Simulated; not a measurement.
# Nudged elastic band run: CH$_{6}$BO

Input:

```yaml
crystal:
  periodic: [false, false, false]
  atoms:
    - { symbol: B, position_ang: [0.267035, -0.065858, -0.43761] }
    - { symbol: H, position_ang: [1.284147, 0.083303, 0.207326] }
    - { symbol: H, position_ang: [0.26681, -0.092646, -1.64447] }
    - { symbol: O, position_ang: [-0.938204, -0.212285, 0.166111] }
    - { symbol: H, position_ang: [-0.863067, -0.180389, 1.161496] }
    - { symbol: C, position_ang: [-0.502122, -0.09805, 3.105617] }
    - { symbol: H, position_ang: [-0.943305, -1.063631, 3.362019] }
    - { symbol: H, position_ang: [0.573918, -0.032436, 2.928493] }
    - { symbol: H, position_ang: [-1.066512, 0.815192, 3.306019] }
magnetization:
  spin_polarized: true
  initial_magnetization: 1
basis:
  gaussian: { orbitals: "6-31G*" }
hamiltonian:
  xc: pbe
neb:
  order_check: false
  images: 7
  f_tol: 0.05
  max_iterations: 60
  final_atoms:
    - { symbol: B, position_ang: [-0.07930318, -0.10038334, -0.74537219] }
    - { symbol: H, position_ang: [0.13693851, -0.01858155, 2.14514836] }
    - { symbol: H, position_ang: [0.85205881, 0.13659205, -1.48315206] }
    - { symbol: O, position_ang: [-1.2864918, -0.39364961, -1.27214879] }
    - { symbol: H, position_ang: [-1.96276584, -0.56679083, -0.58675934] }
    - { symbol: C, position_ang: [0.11009927, 0.01523478, 3.24786592] }
    - { symbol: H, position_ang: [-0.43371158, -0.86077587, 3.63372096] }
    - { symbol: H, position_ang: [1.13884043, 0.00634119, 3.63882957] }
    - { symbol: H, position_ang: [-0.39696462, 0.93521319, 3.57686857] }
  initial_path:
    images:
      - { positions_ang: [[0.267035, -0.065858, -0.43761], [1.284147, 0.083303, 0.207326], [0.26681, -0.092646, -1.64447], [-0.938204, -0.212285, 0.166111], [-0.863067, -0.180389, 1.161496], [-0.502122, -0.09805, 3.105617], [-0.943305, -1.063631, 3.362019], [0.573918, -0.032436, 2.928493], [-1.066512, 0.815192, 3.306019]] }
      - { positions_ang: [[0.1869936, -0.05172311, -0.33019416], [0.96337075, 0.0638834, 0.5132336], [0.43860622, -0.06765614, -1.39372494], [-1.02854766, -0.17012847, -0.04196688], [-1.09277228, -0.36009739, 0.76349743], [-0.36307001, -0.06847341, 3.03918333], [-0.82670747, -1.01488492, 3.33148612], [0.70877129, -0.02486513, 2.98912437], [-0.90794444, 0.84714517, 3.28436213]] }
      - { positions_ang: [[0.1069522, -0.03758823, -0.22277833], [0.64259449, 0.0444638, 0.81914121], [0.61040245, -0.04266627, -1.14297988], [-1.11889133, -0.12797193, -0.25004477], [-1.32247756, -0.53980579, 0.36549886], [-0.22401802, -0.03889682, 2.97274967], [-0.71010994, -0.96613883, 3.30095324], [0.84362457, -0.01729426, 3.04975574], [-0.74937687, 0.87909834, 3.26270526]] }
      - { positions_ang: [[0.0269108, -0.02345334, -0.11536249], [0.32181824, 0.0250442, 1.12504881], [0.78219867, -0.01767641, -0.89223482], [-1.20923499, -0.0858154, -0.45812265], [-1.55218284, -0.71951418, -0.03249972], [-0.08496602, -0.00932023, 2.906316], [-0.59351241, -0.91739275, 3.27042036], [0.97847786, -0.00972339, 3.11038711], [-0.59080931, 0.9110515, 3.2410484]] }
      - { positions_ang: [[-0.0531306, -0.00931846, -0.00794665], [0.00104198, 0.00562461, 1.43095642], [0.95399489, 0.00731346, -0.64148976], [-1.29957866, -0.04365886, -0.66620054], [-1.78188812, -0.89922258, -0.43049829], [0.05408597, 0.02025635, 2.83988234], [-0.47691488, -0.86864667, 3.23988747], [1.11333115, -0.00215252, 3.17101848], [-0.43224174, 0.94300467, 3.21939153]] }
      - { positions_ang: [[-0.05967374, -0.03208468, -0.19230304], [0.03501612, -0.00042693, 1.6095044], [0.92851087, 0.03963311, -0.85190533], [-1.29630694, -0.13115655, -0.8176876], [-1.82710755, -0.81611464, -0.46956355], [0.06808929, 0.01900096, 2.94187823], [-0.46611405, -0.86667897, 3.33834585], [1.11970847, -2.91e-05, 3.28797125], [-0.42342246, 0.9410568, 3.30876079]] }
      - { positions_ang: [[-0.06621689, -0.0548509, -0.37665942], [0.06899025, -0.00647847, 1.78805239], [0.90302685, 0.07195275, -1.06232091], [-1.29303523, -0.21865424, -0.96917467], [-1.87232698, -0.7330067, -0.50862882], [0.08209262, 0.01774557, 3.04387413], [-0.45531323, -0.86471127, 3.43680422], [1.12608579, 0.00209433, 3.40492403], [-0.41460318, 0.93910893, 3.39813005]] }
      - { positions_ang: [[-0.07276003, -0.07761712, -0.56101581], [0.10296438, -0.01253001, 1.96660038], [0.87754283, 0.1042724, -1.27273648], [-1.28976351, -0.30615192, -1.12066173], [-1.91754641, -0.64989876, -0.54769408], [0.09609594, 0.01649017, 3.14587002], [-0.44451241, -0.86274357, 3.53526259], [1.13246311, 0.00421776, 3.5218768], [-0.4057839, 0.93716106, 3.48749931]] }
      - { positions_ang: [[-0.07930318, -0.10038334, -0.74537219], [0.13693851, -0.01858155, 2.14514836], [0.85205881, 0.13659205, -1.48315206], [-1.2864918, -0.39364961, -1.27214879], [-1.96276584, -0.56679083, -0.58675934], [0.11009927, 0.01523478, 3.24786592], [-0.43371158, -0.86077587, 3.63372096], [1.13884043, 0.00634119, 3.63882957], [-0.39696462, 0.93521319, 3.57686857]] }
```

Command:

```bash
$ dft run input.yaml --threads 1 --pin off --max-ram 2048MiB --backend cpu --events-out ev --progress --plain --runs-dir out
```

Output, in part (warnings, iteration lines):

```
NEB end point (image 0): max|allowed force component| = 3.829e-3 eV/Å (the criterion of neb.relax_end_points is 1.000e-2)
NEB end point (image 8): max|allowed force component| = 1.061e-3 eV/Å (the criterion of neb.relax_end_points is 1.000e-2)
NEB iter   1: max|band force component| = 1.791e1 eV/Å  barrier→ = 3.3415 eV  barrier← = 3.4141 eV  Δτ_max = 0.2000 Å  (283 SCF iters)
NEB iter   2: max|band force component| = 2.244e0 eV/Å  barrier→ = 0.9365 eV  barrier← = 1.0091 eV  Δτ_max = 0.1968 Å  (237 SCF iters)
NEB iter   3: max|band force component| = 1.394e0 eV/Å  barrier→ = 0.7313 eV  barrier← = 0.8040 eV  Δτ_max = 0.2000 Å  (242 SCF iters)
NEB iter   4: max|band force component| = 2.041e0 eV/Å  barrier→ = 0.5982 eV  barrier← = 0.6709 eV  Δτ_max = 0.1013 Å  (231 SCF iters)
NEB iter   5: max|band force component| = 1.661e0 eV/Å  barrier→ = 0.3805 eV  barrier← = 0.4531 eV  Δτ_max = 0.1039 Å  (209 SCF iters)
NEB iter   6: max|band force component| = 1.051e0 eV/Å  barrier→ = 0.4621 eV  barrier← = 0.5348 eV  Δτ_max = 0.1017 Å  (214 SCF iters)
NEB iter   7: max|band force component| = 1.347e0 eV/Å  barrier→ = 0.5135 eV  barrier← = 0.5862 eV  CI = image 5  Δτ_max = 0.2000 Å  (209 SCF iters)
NEB iter   8: max|band force component| = 3.209e0 eV/Å  barrier→ = 0.6319 eV  barrier← = 0.7046 eV  CI = image 4  Δτ_max = 0.1000 Å  (221 SCF iters)
NEB iter   9: max|band force component| = 2.457e0 eV/Å  barrier→ = 0.4895 eV  barrier← = 0.5622 eV  CI = image 4  Δτ_max = 0.2000 Å  (217 SCF iters)
NEB iter  10: max|band force component| = 5.019e0 eV/Å  barrier→ = 1.3520 eV  barrier← = 1.4246 eV  CI = image 3  Δτ_max = 0.0993 Å  (216 SCF iters)
NEB iter  11: max|band force component| = 4.590e0 eV/Å  barrier→ = 1.1490 eV  barrier← = 1.2216 eV  CI = image 3  Δτ_max = 0.2000 Å  (211 SCF iters)
NEB iter  12: max|band force component| = 3.599e0 eV/Å  barrier→ = 0.7206 eV  barrier← = 0.7932 eV  CI = image 3  Δτ_max = 0.2000 Å  (213 SCF iters)
NEB iter  13: max|band force component| = 3.188e0 eV/Å  barrier→ = 0.9829 eV  barrier← = 1.0556 eV  CI = image 5  Δτ_max = 0.2000 Å  (214 SCF iters)
NEB iter  14: max|band force component| = 2.432e0 eV/Å  barrier→ = 0.8601 eV  barrier← = 0.9328 eV  CI = image 2  Δτ_max = 0.2000 Å  (225 SCF iters)
NEB iter  15: max|band force component| = 2.357e0 eV/Å  barrier→ = 0.7454 eV  barrier← = 0.8181 eV  CI = image 2  Δτ_max = 0.2000 Å  (214 SCF iters)
NEB iter  16: max|band force component| = 6.087e0 eV/Å  barrier→ = 0.8873 eV  barrier← = 0.9600 eV  CI = image 5  Δτ_max = 0.1019 Å  (210 SCF iters)
NEB iter  17: max|band force component| = 2.643e0 eV/Å  barrier→ = 0.4812 eV  barrier← = 0.5539 eV  CI = image 5  Δτ_max = 0.2000 Å  (209 SCF iters)
NEB iter  18: max|band force component| = 1.026e0 eV/Å  barrier→ = 0.4503 eV  barrier← = 0.5229 eV  CI = image 5  Δτ_max = 0.2000 Å  (207 SCF iters)
NEB iter  19: max|band force component| = 7.864e-1 eV/Å  barrier→ = 0.4496 eV  barrier← = 0.5222 eV  CI = image 5  Δτ_max = 0.1995 Å  (208 SCF iters)
NEB iter  20: max|band force component| = 4.877e0 eV/Å  barrier→ = 0.7559 eV  barrier← = 0.8285 eV  CI = image 3  Δτ_max = 0.1028 Å  (218 SCF iters)
NEB iter  21: max|band force component| = 2.452e0 eV/Å  barrier→ = 0.5763 eV  barrier← = 0.6489 eV  CI = image 5  Δτ_max = 0.1849 Å  (212 SCF iters)
NEB iter  22: max|band force component| = 5.072e-1 eV/Å  barrier→ = 0.5169 eV  barrier← = 0.5896 eV  CI = image 5  Δτ_max = 0.1954 Å  (215 SCF iters)
NEB iter  23: max|band force component| = 1.304e0 eV/Å  barrier→ = 0.5147 eV  barrier← = 0.5873 eV  CI = image 5  Δτ_max = 0.0997 Å  (215 SCF iters)
NEB iter  24: max|band force component| = 1.019e0 eV/Å  barrier→ = 0.5139 eV  barrier← = 0.5866 eV  CI = image 5  Δτ_max = 0.0990 Å  (212 SCF iters)
NEB iter  25: max|band force component| = 2.288e0 eV/Å  barrier→ = 0.5195 eV  barrier← = 0.5922 eV  CI = image 4  Δτ_max = 0.0507 Å  (213 SCF iters)
NEB iter  26: max|band force component| = 1.935e0 eV/Å  barrier→ = 0.5050 eV  barrier← = 0.5776 eV  CI = image 5  Δτ_max = 0.1014 Å  (210 SCF iters)
NEB iter  27: max|band force component| = 7.165e-1 eV/Å  barrier→ = 0.5128 eV  barrier← = 0.5855 eV  CI = image 5  Δτ_max = 0.0717 Å  (213 SCF iters)
NEB iter  28: max|band force component| = 2.370e-1 eV/Å  barrier→ = 0.5126 eV  barrier← = 0.5853 eV  CI = image 5  Δτ_max = 0.1911 Å  (203 SCF iters)
NEB iter  29: max|band force component| = 4.221e0 eV/Å  barrier→ = 1.1124 eV  barrier← = 1.1850 eV  CI = image 3  Δτ_max = 0.0927 Å  (211 SCF iters)
NEB iter  30: max|band force component| = 3.385e0 eV/Å  barrier→ = 0.7086 eV  barrier← = 0.7813 eV  CI = image 3  Δτ_max = 0.1855 Å  (217 SCF iters)
NEB iter  31: max|band force component| = 2.355e0 eV/Å  barrier→ = 0.4305 eV  barrier← = 0.5031 eV  CI = image 3  Δτ_max = 0.2000 Å  (210 SCF iters)
NEB iter  32: max|band force component| = 2.991e0 eV/Å  barrier→ = 0.5617 eV  barrier← = 0.6344 eV  CI = image 5  Δτ_max = 0.1981 Å  (213 SCF iters)
NEB iter  33: max|band force component| = 1.753e0 eV/Å  barrier→ = 0.5318 eV  barrier← = 0.6044 eV  CI = image 5  Δτ_max = 0.1606 Å  (215 SCF iters)
NEB iter  34: max|band force component| = 3.473e0 eV/Å  barrier→ = 0.5232 eV  barrier← = 0.5959 eV  CI = image 5  Δτ_max = 0.0804 Å  (210 SCF iters)
NEB iter  35: max|band force component| = 7.360e-1 eV/Å  barrier→ = 0.5152 eV  barrier← = 0.5879 eV  CI = image 5  Δτ_max = 0.1677 Å  (210 SCF iters)
NEB iter  36: max|band force component| = 9.614e-1 eV/Å  barrier→ = 0.5145 eV  barrier← = 0.5871 eV  CI = image 5  Δτ_max = 0.0836 Å  (213 SCF iters)
NEB iter  37: max|band force component| = 2.328e0 eV/Å  barrier→ = 0.5138 eV  barrier← = 0.5865 eV  CI = image 5  Δτ_max = 0.0413 Å  (202 SCF iters)
NEB iter  38: max|band force component| = 7.288e-1 eV/Å  barrier→ = 0.5132 eV  barrier← = 0.5859 eV  CI = image 5  Δτ_max = 0.0617 Å  (208 SCF iters)
NEB iter  39: max|band force component| = 2.619e-1 eV/Å  barrier→ = 0.5130 eV  barrier← = 0.5857 eV  CI = image 5  Δτ_max = 0.0835 Å  (210 SCF iters)
NEB iter  40: max|band force component| = 7.950e-1 eV/Å  barrier→ = 0.5130 eV  barrier← = 0.5856 eV  CI = image 5  Δτ_max = 0.0419 Å  (204 SCF iters)
NEB iter  41: max|band force component| = 4.344e-1 eV/Å  barrier→ = 0.5129 eV  barrier← = 0.5856 eV  CI = image 5  Δτ_max = 0.0837 Å  (206 SCF iters)
NEB iter  42: max|band force component| = 5.294e-1 eV/Å  barrier→ = 0.5128 eV  barrier← = 0.5855 eV  CI = image 5  Δτ_max = 0.0424 Å  (207 SCF iters)
NEB iter  43: max|band force component| = 2.878e0 eV/Å  barrier→ = 0.5128 eV  barrier← = 0.5854 eV  CI = image 5  Δτ_max = 0.0211 Å  (202 SCF iters)
NEB iter  44: max|band force component| = 1.265e0 eV/Å  barrier→ = 0.5127 eV  barrier← = 0.5853 eV  CI = image 5  Δτ_max = 0.0417 Å  (196 SCF iters)
NEB iter  45: max|band force component| = 2.166e-1 eV/Å  barrier→ = 0.5126 eV  barrier← = 0.5852 eV  CI = image 5  Δτ_max = 0.0444 Å  (200 SCF iters)
NEB iter  46: max|band force component| = 1.006e-1 eV/Å  barrier→ = 0.5125 eV  barrier← = 0.5851 eV  CI = image 5  Δτ_max = 0.0820 Å  (212 SCF iters)
NEB iter  47: max|band force component| = 6.212e-1 eV/Å  barrier→ = 0.5124 eV  barrier← = 0.5850 eV  CI = image 5  Δτ_max = 0.0423 Å  (209 SCF iters)
NEB iter  48: max|band force component| = 1.669e-1 eV/Å  barrier→ = 0.5122 eV  barrier← = 0.5849 eV  CI = image 5  Δτ_max = 0.0818 Å  (212 SCF iters)
NEB iter  49: max|band force component| = 2.956e0 eV/Å  barrier→ = 0.5121 eV  barrier← = 0.5847 eV  CI = image 5  Δτ_max = 0.0419 Å  (210 SCF iters)
NEB iter  50: max|band force component| = 1.120e0 eV/Å  barrier→ = 0.5120 eV  barrier← = 0.5846 eV  CI = image 5  Δτ_max = 0.0838 Å  (202 SCF iters)
NEB iter  51: max|band force component| = 7.312e-1 eV/Å  barrier→ = 0.5120 eV  barrier← = 0.5846 eV  CI = image 5  Δτ_max = 0.0826 Å  (211 SCF iters)
NEB iter  52: max|band force component| = 1.749e0 eV/Å  barrier→ = 0.5119 eV  barrier← = 0.5846 eV  CI = image 5  Δτ_max = 0.0424 Å  (192 SCF iters)
NEB iter  53: max|band force component| = 1.323e-1 eV/Å  barrier→ = 0.5119 eV  barrier← = 0.5845 eV  CI = image 5  Δτ_max = 0.0841 Å  (195 SCF iters)
NEB iter  54: max|band force component| = 2.653e-1 eV/Å  barrier→ = 0.5119 eV  barrier← = 0.5845 eV  CI = image 5  Δτ_max = 0.0422 Å  (199 SCF iters)
NEB iter  55: max|band force component| = 7.121e-2 eV/Å  barrier→ = 0.5119 eV  barrier← = 0.5845 eV  CI = image 5  Δτ_max = 0.0852 Å  (186 SCF iters)
NEB iter  56: max|band force component| = 3.554e0 eV/Å  barrier→ = 0.5119 eV  barrier← = 0.5845 eV  CI = image 5  Δτ_max = 0.0422 Å  (182 SCF iters)
NEB iter  57: max|band force component| = 9.298e-1 eV/Å  barrier→ = 0.5119 eV  barrier← = 0.5845 eV  CI = image 5  Δτ_max = 0.0515 Å  (188 SCF iters)
NEB iter  58: max|band force component| = 3.139e-1 eV/Å  barrier→ = 0.5119 eV  barrier← = 0.5845 eV  CI = image 5  Δτ_max = 0.0850 Å  (192 SCF iters)
NEB iter  59: max|band force component| = 1.351e0 eV/Å  barrier→ = 0.5118 eV  barrier← = 0.5845 eV  CI = image 5  Δτ_max = 0.0424 Å  (192 SCF iters)
NEB iter  60: max|band force component| = 2.738e-1 eV/Å  barrier→ = 0.5118 eV  barrier← = 0.5845 eV  CI = image 5  Δτ_max = 0.0816 Å  (192 SCF iters)
Error: NEB band did not converge after 60 iterations: max|band force component| = 2.74e-1 eV/Å (threshold 5.0e-2); raise `neb.max_iterations` in a new run, which can start from the last band evaluated (`neb.initial_path`, with `crystal.atoms` and `neb.final_atoms` set to its first and last images), …
```

The run ended unconverged. The band didn't meet its force threshold, so its energies are provisional: the largest band force was still 0.27 eV/Å, and over the last iterations the top stayed at 0.51 eV. Neighbouring images lie up to 1.6 Å apart, so the band is torn or far too coarse.

Final band (atoms are numbered from 1 in the order of the input):

```json
{"image": "0", "path coordinate (Å)": "0.00", "energy (kJ/mol)": "0.0", "B1–H2 (Å)": "1.21", "H2–C6 (Å)": "3.41"}
{"image": "1", "path coordinate (Å)": "0.76", "energy (kJ/mol)": "5.6", "B1–H2 (Å)": "1.21", "H2–C6 (Å)": "3.18"}
{"image": "2", "path coordinate (Å)": "1.53", "energy (kJ/mol)": "13.6", "B1–H2 (Å)": "1.21", "H2–C6 (Å)": "3.01"}
{"image": "3", "path coordinate (Å)": "2.29", "energy (kJ/mol)": "18.4", "B1–H2 (Å)": "1.21", "H2–C6 (Å)": "2.80"}
{"image": "4", "path coordinate (Å)": "3.06", "energy (kJ/mol)": "23.8", "B1–H2 (Å)": "1.21", "H2–C6 (Å)": "2.31"}
{"image": "5", "path coordinate (Å)": "3.82", "energy (kJ/mol)": "49.4", "B1–H2 (Å)": "1.38", "H2–C6 (Å)": "1.49"}
{"image": "6", "path coordinate (Å)": "5.44", "energy (kJ/mol)": "-7.1", "B1–H2 (Å)": "2.63", "H2–C6 (Å)": "1.11"}
{"image": "7", "path coordinate (Å)": "7.06", "energy (kJ/mol)": "-7.3", "B1–H2 (Å)": "2.86", "H2–C6 (Å)": "1.10"}
{"image": "8", "path coordinate (Å)": "8.68", "energy (kJ/mol)": "-7.0", "B1–H2 (Å)": "2.90", "H2–C6 (Å)": "1.10"}
```

Time of the run: 12 min on 1 thread of Arm Neoverse V2 (shared host), peak memory 0.12 GiB.
